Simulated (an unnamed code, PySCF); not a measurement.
Constitutional and geometric isomers with formula C3H6O. Gas-phase values, no solvent. One relaxed conformer stands for each flexible species; it need not be the lowest. Strings in code marks are SMILES.

Quantity: vertical ionisation energy (energy after one electron is removed minus that of the parent at the parent's geometry), in eV.

Level 1: M06-2X/def2-TZVP // B3LYP-D3(BJ)/def2-TZVP (PySCF)
Level 2: PBE-D3(BJ)/def2-TZVP // B3LYP-D3(BJ)/def2-TZVP (PySCF)
Level 3: PBE/6-31G* // B3LYP-D3(BJ)/def2-TZVP (PySCF)
Level 4: HF/cc-pVTZ // B3LYP-D3(BJ)/def2-TZVP (unnamed code)

```tsv
species	level 1	level 2	level 3	level 4
`C1COC1`	9.82	9.28	9.08	8.45
`C[C@@H]1CO1`	10.42	10.02	9.81	8.85
`CC(C)=O`	9.79	9.44	9.24	8.31
`C/C=C\O` (C–C–O–H torsion 0°)	8.95	8.68	8.43	7.74
`OC1CC1` (H–O–C–C torsion 37°)	9.74	9.27	9.00	8.97
`C/C=C/O` (C–C–O–H torsion 180°)	8.79	8.50	8.24	7.59
`C=COC` (C–C–O–C torsion 0°)	9.16	8.93	8.69	7.93
```
